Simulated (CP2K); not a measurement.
**AM1 run of CN− (SMILES [C-]#N)**

What is the vertical singlet–triplet gap of CN− at AM1? 

The results are computed with CP2K 2026.2.

5 further runs of the same task are left out: 1 that didn't finish, 4 set aside as unsound or not needed.

### 1 The structure to begin with

CN−: 2 atoms, total charge -1, spin state singlet. SMILES: `[C-]#N`. The coordinates come from a PBE0-D4/def2-TZVPD relaxation.

Bond lengths: C1–N2 1.170 Å.

### 2 A single-point energy at AM1

File job.inp:

```
&global
    project_name job
    run_type ENERGY
    print_level MEDIUM
&end global

&force_eval
    method QUICKSTEP
    &dft
        charge -1
        &qs
            method AM1
            eps_default 1.0E-10
            &se
                &coulomb
                    cutoff [angstrom] 50
                    rc_range [angstrom] 0
                &end coulomb
                &exchange
                    cutoff [angstrom] 50
                    rc_range [angstrom] 0
                &end exchange
            &end se
        &end qs
        &poisson
            periodic NONE
            poisson_solver ANALYTIC
        &end poisson
        &scf
            scf_guess ATOMIC
            eps_scf 1.0E-07
            max_scf 50
            &ot
                minimizer CG
                preconditioner FULL_ALL
            &end ot
            &outer_scf
                eps_scf 1.0E-07
                max_scf 5
            &end outer_scf
        &end scf
        &print
            &moments
                periodic F
                reference COM
                max_moment 1
            &end moments
            &mo_cubes
                nlumo 5
                nhomo -1
                write_cube F
            &end mo_cubes
            &hirshfeld OFF
            &end hirshfeld
        &end print
    &end dft
    &subsys
        &cell
            abc 13 12.3 12.5
            periodic NONE
        &end cell
        &coord
            C      0.499700    -0.161700     0.257300
            N     -0.499700     0.161700    -0.257300
        &end coord
        &topology
            &center_coordinates
            &end center_coordinates
        &end topology
    &end subsys
&end force_eval
```

Run with:

```bash
$ OMP_NUM_THREADS=1 cp2k.psmp -i job.inp > job.out 2>&1
```

Log:

```text
CP2K| version string:                                       CP2K version 2026.2
[...]
 GLOBAL| Method name                                                        CP2K
[...]
 GLOBAL| Run type                                                         ENERGY
[...]
                             - Atoms:                                          2
[...]
                             - Spherical basis functions:                      8
[...]
 Number of electrons:                                                         10
[...]
     1 OT CG       0.15E+00    0.0     0.46394681       -10.9084921123 -1.09E+01
[...]
    45 OT CG       0.72E-01    0.0     0.00000008       -12.2603128016 -1.95E-14
  *** SCF run converged in    45 steps ***
  Core-core repulsion energy [eV]:                            192.04701444392342
  Core Hamiltonian energy [eV]:                              -573.35936660233619
  Two-electron integral energy [eV]:                           95.38454862485651
  Electronic energy [eV]:                                    -525.66709228990783
  Total energy [eV]:                                         -333.62007784598450
  Atomic reference energy [eV]:                               335.53417157715228
  Heat of formation [kcal/mol]:                                44.14005353954081
[...]
 SE_DIPOLE| Moment [Debye]          0.73179436      -0.23680436       0.37680749
 SE_DIPOLE| Derivative [a.u.]       0.00000000       0.00000000       0.00000000
 *** WARNING in qs_scf_post_se.F:140 :: Printing of MO cube files not ***
 *** implemented for Semi-Empirical method.                           ***
 ENERGY| Total FORCE_EVAL ( QS ) energy [hartree]            -12.260312801607194
[...]
```

It took 1.3 s on 1 thread of Intel Xeon Platinum 8488C (Sapphire Rapids), shared host; peak memory 0.19 GiB.

### 3 The triplet

File run.inp:

```
&GLOBAL
  PROJECT_NAME run
  RUN_TYPE ENERGY
  PRINT_LEVEL MEDIUM
&END GLOBAL

&FORCE_EVAL
  METHOD Quickstep
  &DFT
    CHARGE -1
    MULTIPLICITY 3
    LSD T
    &QS
      METHOD AM1
      EPS_DEFAULT 1.0E-10
      &SE
        &COULOMB
          CUTOFF [angstrom] 50
          RC_RANGE [angstrom] 0
        &END COULOMB
        &EXCHANGE
          CUTOFF [angstrom] 50
          RC_RANGE [angstrom] 0
        &END EXCHANGE
      &END SE
    &END QS
    &POISSON
      PERIODIC NONE
      POISSON_SOLVER ANALYTIC
    &END POISSON
    &SCF
      SCF_GUESS ATOMIC
      EPS_SCF 1.0E-07
      MAX_SCF 50
      &OT
        MINIMIZER CG
        PRECONDITIONER FULL_ALL
      &END OT
      &OUTER_SCF
        EPS_SCF 1.0E-07
        MAX_SCF 5
      &END OUTER_SCF
    &END SCF
    &PRINT
      &MOMENTS
        PERIODIC F
        REFERENCE COM
        MAX_MOMENT 1
      &END MOMENTS
      &MO_CUBES
        NLUMO 5
        NHOMO -1
        WRITE_CUBE F
      &END MO_CUBES
      &HIRSHFELD OFF
      &END HIRSHFELD
    &END PRINT
  &END DFT
  &SUBSYS
    &CELL
      ABC 13 12.3 12.5
      PERIODIC NONE
    &END CELL
    &COORD
      C      0.499700    -0.161700     0.257300
      N     -0.499700     0.161700    -0.257300
    &END COORD
    &TOPOLOGY
      &CENTER_COORDINATES
      &END CENTER_COORDINATES
    &END TOPOLOGY
  &END SUBSYS
&END FORCE_EVAL
```

Run with:

```bash
$ OMP_NUM_THREADS=1 cp2k.psmp -i run.inp > run.out 2>&1
```

Log:

```text
CP2K| version string:                                       CP2K version 2026.2
[...]
 GLOBAL| Method name                                                        CP2K
[...]
 GLOBAL| Run type                                                         ENERGY
[...]
                             - Atoms:                                          2
[...]
                             - Spherical basis functions:                      8
[...]
 Number of electrons:                                                          6
[...]
     1 OT CG       0.15E+00    0.0     0.19817440       -11.2823663911 -1.13E+01
[...]
    32 OT CG       0.35E+00    0.0     0.00000007       -12.1107293143 -1.85E-13
  *** SCF run converged in    32 steps ***
  Core-core repulsion energy [eV]:                            192.04701444392342
  Core Hamiltonian energy [eV]:                              -566.55145788748894
  Two-electron integral energy [eV]:                           89.90947857988998
  Electronic energy [eV]:                                    -521.59671859754405
  Total energy [eV]:                                         -329.54970415362061
  Atomic reference energy [eV]:                               335.53417157715228
  Heat of formation [kcal/mol]:                               138.00510820291268
[...]
 SE_DIPOLE| Moment [Debye]         -0.09969090       0.03225973      -0.05133017
 SE_DIPOLE| Derivative [a.u.]       0.00000000       0.00000000       0.00000000
 *** WARNING in qs_scf_post_se.F:140 :: Printing of MO cube files not ***
 *** implemented for Semi-Empirical method.                           ***
 ENERGY| Total FORCE_EVAL ( QS ) energy [hartree]            -12.110729314276277
[...]
```

It took 1.4 s on 1 thread of Intel Xeon Platinum 8488C (Sapphire Rapids), shared host; peak memory 0.18 GiB.

### 4 Summary of results

At AM1:

| quantity | value |
| --- | --- |
| singlet: total energy | -12.26031 Eh |
| singlet: heat of formation | 44.1 kcal/mol |
| triplet: total energy | -12.11073 Eh |
| triplet: heat of formation | 138.0 kcal/mol |
| vertical energy of the triplet above the singlet | 4.070 eV |

At this shape the triplet lies 4.07 eV (94 kcal/mol) above the singlet. For an anion a state so high probably lies above electron detachment.
